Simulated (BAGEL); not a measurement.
**B3LYP/6-311+G(d,p) (density fitting with qzvpp-jkfit) run of CH3ClSi (SMILES C[Si]Cl)**

What is the energy change on altering one bond length of CH3ClSi at B3LYP/6-311+G** (density fitting with qzvpp-jkfit)? 

The results are computed with BAGEL 1.2.2.

### Step 1. The molecule

The species is CH3ClSi (6 atoms), meant as a singlet with charge 0. As SMILES, `C[Si]Cl`. The shape is that of a PBE0-D4/def2-TZVP optimisation.

Bond lengths: C1–Si2 1.887 Å, Si2–Cl3 2.093 Å, C1–H4 1.096 Å, C1–H5 1.093 Å, C1–H6 1.096 Å. Angles: C1–Si2–Cl3 98.3°, Si2–C1–H4 110.2°, Si2–C1–H5 111.6°, Si2–C1–H6 110.2°, H4–C1–H5 109.0°, H4–C1–H6 106.7°, H5–C1–H6 109.0°.

### Step 2. A single-point energy at B3LYP/6-311+G(d,p) (density fitting with qzvpp-jkfit)

Input file job.json:

```json
{ "bagel" : [

{
  "title" : "molecule",
  "basis" : "6-311+gss.json",
  "df_basis" : "qzvpp-jkfit",
  "angstrom" : true,
  "geometry" : [
    { "atom" : "C", "xyz" : [      -0.420900,       0.376200,      -0.177100 ] },
    { "atom" : "Si", "xyz" : [       0.228200,      -0.642100,       1.273100 ] },
    { "atom" : "Cl", "xyz" : [       1.857700,      -1.533900,       0.308500 ] },
    { "atom" : "H", "xyz" : [       0.353800,       1.065800,      -0.531400 ] },
    { "atom" : "H", "xyz" : [      -1.308700,       0.949900,       0.100100 ] },
    { "atom" : "H", "xyz" : [      -0.668100,      -0.280000,      -1.019400 ] }
  ]
},

{
  "title" : "ks",
  "xc_func" : "b3lyp"
},

{
  "title" : "print",
  "file" : "orbitals.molden",
  "orbitals" : true
}

]}
```

The basis set 6-311+G** is read from a file made from the Basis Set Exchange's data (not shown).

Started as:

```console
$ BAGEL_NUM_THREADS=1 BAGEL job.json > job.out
```

Standard output:

```text
* using 1 threads per process

  ===============================================================
  ===============================================================

  *** Geometry ***

  { "atom" : "C", "xyz" : [     -0.795386,      0.710915,     -0.334670 ] },
  { "atom" : "Si", "xyz" : [      0.431236,     -1.213393,      2.405810 ] },
  { "atom" : "Cl", "xyz" : [      3.510544,     -2.898651,      0.582981 ] },
  { "atom" : "H", "xyz" : [      0.668585,      2.014070,     -1.004200 ] },
  { "atom" : "H", "xyz" : [     -2.473085,      1.795051,      0.189162 ] },
  { "atom" : "H", "xyz" : [     -1.262526,     -0.529123,     -1.926387 ] },

  Number of auxiliary basis functions:      385

  Since a DF basis is specified, we compute 2- and 3-index integrals:
    o Being stored without compression. Storage requirement is 0.031 GB

  Number of basis functions:      100
  Number of electrons      :       40

    * METHOD: MOLECULE                             0.14

  *** Kohn-Sham DFT ***

    * Removing 9910 points whose weight is below 1.00e-10
    * Grid points: 79526

  === Nuclear Repulsion ===
   128.1532333167

       - DIIS with orbital gradients will be used.

  === KS iteration (b3lyp / 6-311+gss.json) ===
      0       -687.63761511          0.29439573           0.31
      1       -634.35493986          0.27201170           0.30
      2       -695.29434010          0.22280142           0.30
      3       -787.98732353          0.06127355           0.30
      4       -787.34020501          0.06394081           0.30
      5       -789.48263645          0.02010806           0.30
      6       -789.55934473          0.01595004           0.30
      7       -789.67765562          0.00207233           0.30
      8       -789.67866482          0.00091822           0.30
      9       -789.67902339          0.00034717           0.30
     10       -789.67905723          0.00004778           0.30
     11       -789.67905818          0.00001106           0.30
     12       -789.67905822          0.00000303           0.30
     13       -789.67905823          0.00000095           0.30
     14       -789.67905823          0.00000014           0.30
     15       -789.67905823          0.00000005           0.30
     16       -789.67905823          0.00000002           0.30
     17       -789.67905823          0.00000001           0.30
    * SCF iteration converged.

    * Permanent dipole moment:
           (    0.586992,    -0.490211,     0.119888) a.u.

    * METHOD: KS                                   5.75

    * METHOD: PRINT                                0.02

  ===============================================================
```

Wall time 6.3 s (1 thread of Arm Neoverse V2, shared host); peak memory 0.37 GiB.

### Step 3. The distorted shape

Input file dft.json:

```json
{ "bagel" : [

{
  "title" : "molecule",
  "basis" : "6-311+gss.json",
  "df_basis" : "qzvpp-jkfit",
  "angstrom" : true,
  "geometry" : [
    { "atom" : "C", "xyz" : [    0.023029,    0.089331,   -0.315709 ] },
    { "atom" : "Si", "xyz" : [    0.672129,   -0.928969,    1.134491 ] },
    { "atom" : "Cl", "xyz" : [    2.301629,   -1.820769,    0.169891 ] },
    { "atom" : "H", "xyz" : [    0.797729,    0.778931,   -0.670009 ] },
    { "atom" : "H", "xyz" : [   -1.308700,    0.949900,    0.100100 ] },
    { "atom" : "H", "xyz" : [   -0.224171,   -0.566869,   -1.158009 ] }
  ]
},
{ "title" : "ks", "xc_func" : "b3lyp" },
{ "title" : "print", "file" : "orbitals.molden", "orbitals" : true }

]}
```

The basis set 6-311+G** is read from a file made from the Basis Set Exchange's data (not shown).

Started as:

```console
$ BAGEL_NUM_THREADS=1 BAGEL dft.json > dft.out
```

Standard output:

```text
* using 1 threads per process

  ===============================================================
  ===============================================================

  *** Geometry ***

  { "atom" : "C", "xyz" : [      0.043519,      0.168811,     -0.596604 ] },
  { "atom" : "Si", "xyz" : [      1.270140,     -1.755497,      2.143877 ] },
  { "atom" : "Cl", "xyz" : [      4.349448,     -3.440755,      0.321047 ] },
  { "atom" : "H", "xyz" : [      1.507489,      1.471966,     -1.266134 ] },
  { "atom" : "H", "xyz" : [     -2.473085,      1.795051,      0.189162 ] },
  { "atom" : "H", "xyz" : [     -0.423622,     -1.071227,     -2.188320 ] },

  Number of auxiliary basis functions:      385

  Since a DF basis is specified, we compute 2- and 3-index integrals:
    o Being stored without compression. Storage requirement is 0.031 GB

  Number of basis functions:      100
  Number of electrons      :       40

    * METHOD: MOLECULE                             0.14

  *** Kohn-Sham DFT ***

    * Removing 9318 points whose weight is below 1.00e-10
    * Grid points: 80118

  === Nuclear Repulsion ===
   126.3849132460

       - DIIS with orbital gradients will be used.

  === KS iteration (b3lyp / 6-311+gss.json) ===
      0       -688.22137652          0.29409739           0.31
      1       -638.91105232          0.26854916           0.30
      2       -695.74078734          0.22429771           0.31
      3       -786.73993962          0.07068932           0.32
      4       -781.52078290          0.11068946           0.32
      5       -789.27691278          0.02533419           0.31
      6       -788.93475825          0.03860695           0.31
      7       -789.59037697          0.00555554           0.31
      8       -789.60443773          0.00160774           0.31
      9       -789.60536967          0.00090925           0.31
     10       -789.60562926          0.00014356           0.32
     11       -789.60563616          0.00003171           0.31
     12       -789.60563662          0.00000325           0.31
     13       -789.60563663          0.00000136           0.32
     14       -789.60563663          0.00000062           0.31
     15       -789.60563663          0.00000027           0.32
     16       -789.60563663          0.00000013           0.31
     17       -789.60563663          0.00000002           0.33
     18       -789.60563663          0.00000001           0.32
    * SCF iteration converged.

    * Permanent dipole moment:
           (    0.406363,    -0.358418,     0.134992) a.u.

    * METHOD: KS                                   6.33

    * METHOD: PRINT                                0.02

  ===============================================================
```

Wall time 6.9 s (1 thread of Arm Neoverse V2, shared host); peak memory 0.38 GiB.

### Step 4. What came out

At B3LYP/6-311+G** (density fitting with qzvpp-jkfit):

| quantity | value |
| --- | --- |
| first shape: total energy | -789.67906 Eh |
| first shape: dipole moment | 1.97 D |
| first shape: HOMO energy | -6.62 eV |
| first shape: LUMO energy | -2.84 eV |
| first shape: HOMO–LUMO gap | 3.77 eV |
| distorted shape: total energy | -789.60564 Eh |
| distorted shape: dipole moment | 1.42 D |
| distorted shape: HOMO energy | -6.74 eV |
| distorted shape: LUMO energy | -2.92 eV |
| distorted shape: HOMO–LUMO gap | 3.82 eV |
| energy change with the C1–H5 bond stretched from 1.093 to 1.639 Å | 1.998 eV |

What this shows: One bond (distorted shape) is far stretched, which a spin-restricted single reference describes badly; a broken-symmetry solution may lie lower. With the C1–H5 bond stretched from 1.093 to 1.639 Å the energy rises by 2.00 eV (46 kcal/mol). The first shape isn't relaxed at this level, so the change isn't measured from a minimum. A restricted reference can't describe the breaking bond well at this length.
